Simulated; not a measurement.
**Energy of Te in a hypothetical omega-type structure (space group No. 191, three atoms per cell) less that of trigonal Te, by level of theory**

No measured value is used here.

```tsv
level (code)	value (meV/atom)
PBE	…
PBEsol	251
PBE-D3(BJ)	246
```

Task: Some entries are withheld; supply them.

Result: 
- PBE, value (meV/atom): 324

Each level is taken at its own relaxed cell. The program's density-functional and Hartree–Fock values are scalar-relativistic unless marked +SOC, with PAW data made under PBE.
